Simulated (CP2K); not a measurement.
# Two attempts at MgCl2 (SMILES [Cl][Mg][Cl])

Aim: the energy of MgCl2 at M11-D3(BJ)/def2-SVP (admm exchange BECKE88X, admm type ADMMS, lebedev grid 302, ngrids 4).

The results are computed with CP2K 2026.2.

2 further runs of the same task are left out: 2 set aside as unsound or not needed.

## Step 1: Starting point

MgCl2 has 3 atoms, charge 0, and is taken as a singlet. As SMILES, `[Cl][Mg][Cl]`. Geometry: relaxed at PBE0-D4/def2-TZVP.

Bond lengths: Cl1–Mg2 2.169 Å, Mg2–Cl3 2.169 Å. Angles: Cl1–Mg2–Cl3 179.9°.

## Step 2: Try one

Contents of molecule.pdb:

```
HETATM    1 Cl   MOL A   1       0.464   2.043   0.469  1.00  0.00          CL
HETATM    2 Mg   MOL A   1      -0.005  -0.021  -0.005  1.00  0.00          MG
HETATM    3 Cl   MOL A   1       0.345  -0.021  -0.005  1.00  0.00          CL
END
```

Contents of gas.inp:

```
&GLOBAL
  PROJECT gas
  RUN_TYPE ENERGY
  PRINT_LEVEL MEDIUM
&END GLOBAL

&FORCE_EVAL
  METHOD QS
  &DFT
    BASIS_SET_FILE_NAME ./def2_svp.basis
    BASIS_SET_FILE_NAME BASIS_ADMM_ae
    POTENTIAL_FILE_NAME POTENTIAL
    &QS
      METHOD GAPW
      EPS_DEFAULT 1.0E-10
    &END QS
    &MGRID
      CUTOFF 220
      REL_CUTOFF 50
      NGRIDS 4
    &END MGRID
    &POISSON
      PERIODIC NONE
      POISSON_SOLVER MULTIPOLE
    &END POISSON
    &SCF
      SCF_GUESS ATOMIC
      EPS_SCF 5.0E-07
      MAX_SCF 65
      ADDED_MOS 3
      &DIAGONALIZATION
        ALGORITHM STANDARD
      &END DIAGONALIZATION
      &MIXING
        METHOD DIRECT_P_MIXING
        ALPHA 0.4
      &END MIXING
    &END SCF
    &XC
      &XC_FUNCTIONAL
        &HYB_MGGA_X_M11
        &END HYB_MGGA_X_M11
        &MGGA_C_M11
        &END MGGA_C_M11
      &END XC_FUNCTIONAL
      &HF
        FRACTION 1.0
        &SCREENING
          EPS_SCHWARZ 1.0E-09
        &END SCREENING
        &INTERACTION_POTENTIAL
          POTENTIAL_TYPE MIX_CL
          SCALE_COULOMB 0.428
          SCALE_LONGRANGE 0.572
          OMEGA 0.25
        &END INTERACTION_POTENTIAL
        &MEMORY
          MAX_MEMORY 1050
        &END MEMORY
      &END HF
      &VDW_POTENTIAL
        POTENTIAL_TYPE PAIR_POTENTIAL
        &PAIR_POTENTIAL
          TYPE DFTD3(BJ)
          PARAMETER_FILE_NAME dftd3.dat
          REFERENCE_FUNCTIONAL M11
          R_CUTOFF 15
          CALCULATE_C9_TERM T
        &END PAIR_POTENTIAL
      &END VDW_POTENTIAL
    &END XC
    &AUXILIARY_DENSITY_MATRIX_METHOD
      ADMM_TYPE ADMMS
      EXCH_CORRECTION_FUNC BECKE88X
    &END AUXILIARY_DENSITY_MATRIX_METHOD
    &PRINT
      &MOMENTS
        PERIODIC F
        REFERENCE COM
        MAX_MOMENT 1
      &END MOMENTS
      &MO ON
        ENERGIES T
        OCCUPATION_NUMBERS T
        NDIGITS 6
        &EACH
          QS_SCF 0
        &END EACH
        ADD_LAST NUMERIC
      &END MO
      &HIRSHFELD OFF
      &END HIRSHFELD
    &END PRINT
  &END DFT
  &SUBSYS
    &CELL
      ABC 9.9 11.5 9.9
      PERIODIC NONE
    &END CELL
    &TOPOLOGY
      COORD_FILE_NAME molecule.pdb
      COORD_FILE_FORMAT PDB
      CONN_FILE_FORMAT OFF
      &CENTER_COORDINATES
      &END CENTER_COORDINATES
    &END TOPOLOGY
    &KIND Cl
      BASIS_SET ORB def2-SVP
      BASIS_SET AUX_FIT admm-1
      POTENTIAL ALL
      LEBEDEV_GRID 302
      RADIAL_GRID 100
    &END KIND
    &KIND Mg
      BASIS_SET ORB def2-SVP
      BASIS_SET AUX_FIT admm-1
      POTENTIAL ALL
      LEBEDEV_GRID 302
      RADIAL_GRID 100
    &END KIND
  &END SUBSYS
&END FORCE_EVAL
```

Launch:

```console
$ OMP_NUM_THREADS=1 cp2k.psmp gas.inp > gas.out
```

Output:

```text
CP2K| version string:                                       CP2K version 2026.2
[...]
 GLOBAL| Method name                                                        CP2K
[...]
 GLOBAL| Run type                                                         ENERGY
[...]
 DFT| Spin restricted Kohn-Sham (RKS) calculation                            RKS
 DFT| Multiplicity                                                             1
[...]
 DFT| Charge                                                                   0
[...]
 FUNCTIONAL| MGGA_C_M11:
[...]
 FUNCTIONAL| HYB_MGGA_X_M11:
[...]
 QS| Method:                                                                GAPW
[...]
 QS| Density cutoff [a.u.]:                                                110.0
[...]
 QS| Relative density cutoff [a.u.]:                                        25.0
[...]
                             - Atoms:                                          3
[...]
                             - Spherical basis functions:                     54
[...]
 *** WARNING in particle_methods.F:720 :: The distance between the atoms 2 ***
 *** and 3 is only 0.350 angstrom and thus smaller than the threshold of   ***
 *** 0.500 angstrom                                                        ***
[...]
 Number of electrons:                                                         46
[...]
     1 P_Mix/Diag. 0.40E+00    2.2     8.16026527     -1010.6083208773 -1.01E+03
[...]
    26 DIIS/Diag.  0.63E-03    2.0     0.00000050     -1044.4609986110  3.91E-04
  *** SCF run converged in    26 steps ***
[...]
  Overlap energy of the core charge distribution:              46.71050424450848
  Self energy of the core charge distribution:               -590.25057261171469
  Core Hamiltonian energy:                                   -551.37272781540014
  Hartree energy:                                             109.27537200869797
  Exchange-correlation energy:                                  1.09967085355308
  Hartree-Fock Exchange energy:                               -34.78334567823373
  Dispersion energy:                                           -0.00076200587415
[...]
                     Mulliken Population Analysis
 #  Atom  Element  Kind  Atomic population                           Net charge
       1     CL       1         17.651925                             -0.651925
       2     MG       2         10.992513                              1.007487
       3     CL       1         17.355562                             -0.355562
 # Total charge                             46.000000                  0.000000
[...]
  Dipole moment [Debye]
    X=  0.1914121E+01 Y= -0.3011333E+01 Z= -0.6947975E+00  Total=      3.6352073
 ENERGY| Total FORCE_EVAL ( QS ) energy [hartree]          -1044.460998611021751
[...]
```

Run time: 53 s. Hardware: 1 thread of Arm Neoverse V1, shared host; peak memory 0.64 GiB.

## Step 3: Diagnosis

The run finished; that doesn't make the result usable.

Cause: two atoms lie on top of or far too near each other. As the program read them, the closest atoms are 0.35 Å apart, against 2.17 Å in the sound input.

## Step 4: Second attempt

Contents of molecule.pdb:

```
HETATM    1 Cl   MOL A   1       0.464   2.043   0.469  1.00  0.00          CL
HETATM    2 Mg   MOL A   1      -0.005  -0.021  -0.005  1.00  0.00          MG
HETATM    3 Cl   MOL A   1      -0.470  -2.086  -0.478  1.00  0.00          CL
END
```

Contents of molecule.inp:

```
&FORCE_EVAL
   METHOD QS
   &DFT
      BASIS_SET_FILE_NAME ./def2_svp.basis
      BASIS_SET_FILE_NAME BASIS_ADMM_ae
      POTENTIAL_FILE_NAME POTENTIAL
      CHARGE 0
      MULTIPLICITY 1
      &QS
         METHOD GAPW
         EPS_DEFAULT 1.0E-10
      &END QS
      &MGRID
         CUTOFF 220
         REL_CUTOFF 50
         NGRIDS 4
      &END MGRID
      &POISSON
         PERIODIC NONE
         POISSON_SOLVER MULTIPOLE
      &END POISSON
      &SCF
         SCF_GUESS ATOMIC
         EPS_SCF 5.0E-07
         MAX_SCF 80
         ADDED_MOS 3
         &DIAGONALIZATION
            ALGORITHM STANDARD
         &END DIAGONALIZATION
         &MIXING
            METHOD DIRECT_P_MIXING
            ALPHA 0.4
         &END MIXING
      &END SCF
      &XC
         &XC_FUNCTIONAL
            &HYB_MGGA_X_M11
            &END HYB_MGGA_X_M11
            &MGGA_C_M11
            &END MGGA_C_M11
         &END XC_FUNCTIONAL
         &HF
            FRACTION 1.0
            &SCREENING
               EPS_SCHWARZ 1.0E-09
               SCREEN_ON_INITIAL_P F
            &END SCREENING
            &INTERACTION_POTENTIAL
               POTENTIAL_TYPE MIX_CL
               SCALE_COULOMB 0.428
               SCALE_LONGRANGE 0.572
               OMEGA 0.25
            &END INTERACTION_POTENTIAL
            &MEMORY
               MAX_MEMORY 1050
            &END MEMORY
         &END HF
         &VDW_POTENTIAL
            POTENTIAL_TYPE PAIR_POTENTIAL
            &PAIR_POTENTIAL
               TYPE DFTD3(BJ)
               PARAMETER_FILE_NAME dftd3.dat
               REFERENCE_FUNCTIONAL M11
               R_CUTOFF 15
               CALCULATE_C9_TERM T
            &END PAIR_POTENTIAL
         &END VDW_POTENTIAL
      &END XC
      &AUXILIARY_DENSITY_MATRIX_METHOD
         ADMM_TYPE ADMMS
         EXCH_CORRECTION_FUNC BECKE88X
      &END AUXILIARY_DENSITY_MATRIX_METHOD
      &PRINT
         &MOMENTS
            PERIODIC F
            REFERENCE COM
            MAX_MOMENT 1
         &END MOMENTS
         &MO ON
            ENERGIES T
            OCCUPATION_NUMBERS T
            NDIGITS 6
            &EACH
               QS_SCF 0
            &END EACH
            ADD_LAST NUMERIC
         &END MO
         &HIRSHFELD OFF
         &END HIRSHFELD
      &END PRINT
   &END DFT
   &SUBSYS
      &CELL
         ABC [angstrom] 10.3 13.5 10.3
         PERIODIC NONE
      &END CELL
      &TOPOLOGY
         COORD_FILE_NAME molecule.pdb
         COORD_FILE_FORMAT PDB
         CONN_FILE_FORMAT OFF
         &CENTER_COORDINATES
         &END CENTER_COORDINATES
      &END TOPOLOGY
      &KIND Cl
         BASIS_SET ORB def2-SVP
         BASIS_SET AUX_FIT admm-1
         POTENTIAL ALL
         LEBEDEV_GRID 302
         RADIAL_GRID 100
      &END KIND
      &KIND Mg
         BASIS_SET ORB def2-SVP
         BASIS_SET AUX_FIT admm-1
         POTENTIAL ALL
         LEBEDEV_GRID 302
         RADIAL_GRID 100
      &END KIND
   &END SUBSYS
&END FORCE_EVAL
&GLOBAL
   PROJECT molecule
   RUN_TYPE ENERGY
   PRINT_LEVEL MEDIUM
&END GLOBAL
```

Launch:

```console
$ OMP_NUM_THREADS=1 cp2k.psmp molecule.inp > molecule.out
```

Output:

```text
CP2K| version string:                                       CP2K version 2026.2
[...]
 GLOBAL| Method name                                                        CP2K
[...]
 GLOBAL| Run type                                                         ENERGY
[...]
 DFT| Spin restricted Kohn-Sham (RKS) calculation                            RKS
 DFT| Multiplicity                                                             1
[...]
 DFT| Charge                                                                   0
[...]
 FUNCTIONAL| MGGA_C_M11:
[...]
 FUNCTIONAL| HYB_MGGA_X_M11:
[...]
 QS| Method:                                                                GAPW
[...]
 QS| Density cutoff [a.u.]:                                                110.0
[...]
 QS| Relative density cutoff [a.u.]:                                        25.0
[...]
                             - Atoms:                                          3
[...]
                             - Spherical basis functions:                     54
[...]
 Number of electrons:                                                         46
[...]
     1 P_Mix/Diag. 0.40E+00    2.6     1.84589650     -1069.0341869865 -1.07E+03
[...]
    16 DIIS/Diag.  0.36E-06    2.2     0.00000046     -1119.9213343388  1.82E-12
  *** SCF run converged in    16 steps ***
[...]
  Overlap energy of the core charge distribution:               0.00000000000000
  Self energy of the core charge distribution:               -590.25057261171469
  Core Hamiltonian energy:                                   -550.99376873400820
  Hartree energy:                                              79.93490737865730
  Exchange-correlation energy:                                  2.22850742761638
  Hartree-Fock Exchange energy:                               -34.30666009290407
  Dispersion energy:                                           -0.00072926467775
[...]
                     Mulliken Population Analysis
 #  Atom  Element  Kind  Atomic population                           Net charge
       1     CL       1         17.474056                             -0.474056
       2     MG       2         11.051884                              0.948116
       3     CL       1         17.474059                             -0.474059
 # Total charge                             46.000000                 -0.000000
[...]
  Dipole moment [Debye]
    X= -0.7772488E-02 Y=  0.1751896E-02 Z= -0.1975900E-02  Total=      0.0082088
 ENERGY| Total FORCE_EVAL ( QS ) energy [hartree]          -1119.921334338841461
[...]
```

It took 38 s on 1 thread of Arm Neoverse V1, shared host; peak memory 0.77 GiB.

## Step 5: What came out

Level: M11-D3(BJ)/def2-SVP (admm exchange BECKE88X, admm type ADMMS, lebedev grid 302, ngrids 4).

| quantity | value |
| --- | --- |
| total energy | -1119.92133 Eh |
| dipole moment | 0.01 D |
| HOMO energy | -8.51 eV |
| LUMO energy | 1.79 eV |
| HOMO–LUMO gap | 10.30 eV |
| dispersion energy | -1.91 kJ/mol |

In words: The first attempt's energy was +2053.380 eV off this one.
